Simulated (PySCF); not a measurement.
# [BH4]− (SMILES [H][B-]([H])([H])[H]): CISD/STO-6G

Aim: the energy change on altering one bond length of [BH4]− at CISD/STO-6G, from 2 runs. Input form: a Python script.

The results are computed with PySCF 2.14.0.

10 further runs of the same task are left out: 1 that didn't finish, 9 set aside as unsound or not needed.

## (1) The molecule

[BH4]− has 5 atoms, charge -1, and is taken as a singlet. As SMILES, `[H][B-]([H])([H])[H]`. The shape is that of a GFN2-xTB optimisation.

Bond lengths: B1–H2 1.229 Å, B1–H3 1.229 Å, B1–H4 1.229 Å, B1–H5 1.229 Å. Angles: H2–B1–H3 109.5°, H2–B1–H4 109.5°, H2–B1–H5 109.5°, H3–B1–H4 109.5°, H3–B1–H5 109.5°, H4–B1–H5 109.5°.

## (2) A single-point energy at CISD/STO-6G

The input, run.py:

```python
# [BH4]-
from pyscf import gto, ci

mol = gto.M(
    atom='''
B      0.000000    -0.000359    -0.000094
H      0.022450    -0.038891     2.322700
H      2.181972     0.022374    -0.795216
H     -1.110403     1.904485    -0.732382
H     -1.094019    -1.887610    -0.794989
''',
    charge=-1,
    unit='bohr',
    verbose=3,
    basis='sto-6g',
    max_memory=1860,
)

hf = mol.RHF()
hf.conv_tol = 1e-10
hf.kernel()
if not hf.converged:
    hf = hf.newton().run(hf.mo_coeff, hf.mo_occ)

cisd = ci.CISD(hf, frozen=1)
cisd.kernel()
e_tot = cisd.e_tot
print('E = %.10f Eh' % e_tot)
```

Run with:

```
$ OMP_NUM_THREADS=1 python run.py
```

Log:

```text
converged SCF energy = -26.8126949285258
E(RCISD) = -26.87948858301771  E_corr = -0.06679365449192814
E = -26.8794885830 Eh
```

Wall time 0.58 s (1 thread of Arm Neoverse V2, shared host); peak memory 0.12 GiB.

## (3) The distorted shape

The input, run.py:

```python
from pyscf import gto, scf, ci

mol = gto.M(
    atom=[
    ('B', (0.470091, -0.806609, 0.309965)),
    ('H', (0.481971, -0.826999, 1.539135)),
    ('H', (1.624741, -0.794579, -0.110795)),
    ('H', (-0.587600, 1.007810, -0.387560)),
    ('H', (-0.108839, -1.805299, -0.110675)),
],
    max_memory=1860,
    charge=-1,
    verbose=3,
    basis='sto-6g',
)

mf = scf.RHF(mol)
mf.conv_tol = 1e-10
mf.kernel()
if not mf.converged:
    mf = mf.newton().run(mf.mo_coeff, mf.mo_occ)

cisd = ci.CISD(mf, frozen=1)
cisd.kernel()
energy = cisd.e_tot
print('E = %.10f Eh' % energy)
```

Run with:

```
$ OMP_NUM_THREADS=1 python run.py
```

Log:

```text
converged SCF energy = -26.628104040338
E(RCISD) = -26.72703176410527  E_corr = -0.09892772376728698
E = -26.7270317641 Eh
```

Wall time 0.5 s (1 thread of Arm Neoverse V2, shared host); peak memory 0.1 GiB.

## (4) Outcome

Level: CISD/STO-6G, 1 core orbital frozen.

| quantity | value |
| --- | --- |
| first shape: total energy | -26.87949 Eh |
| first shape: HOMO energy (Hartree–Fock orbitals) | -2.28 eV |
| first shape: LUMO energy (Hartree–Fock orbitals) | 28.38 eV |
| first shape: HOMO–LUMO gap (to an unbound level, set by the basis) | 30.65 eV |
| first shape: correlation energy (1 core orbital frozen) | -66.8 mEh |
| distorted shape: total energy | -26.72703 Eh |
| distorted shape: HOMO energy (Hartree–Fock orbitals) | 1.80 eV |
| distorted shape: LUMO energy (Hartree–Fock orbitals) | 15.46 eV |
| distorted shape: HOMO–LUMO gap (to an unbound level, set by the basis) | 13.66 eV |
| distorted shape: correlation energy (1 core orbital frozen) | -98.9 mEh |
| energy change with the B1–H4 bond stretched from 1.229 to 2.213 Å | 4.149 eV |

**Reading.** With the B1–H4 bond stretched from 1.229 to 2.213 Å the energy rises by 4.15 eV (400 kJ/mol). The first shape isn't relaxed at this level, so the change isn't measured from a minimum. The minimal basis adds a large error of its own. The HOMO (distorted shape) lies at positive energy, 1.80 eV: the electron is unbound at this level or held by a compact basis; values depend on the basis.
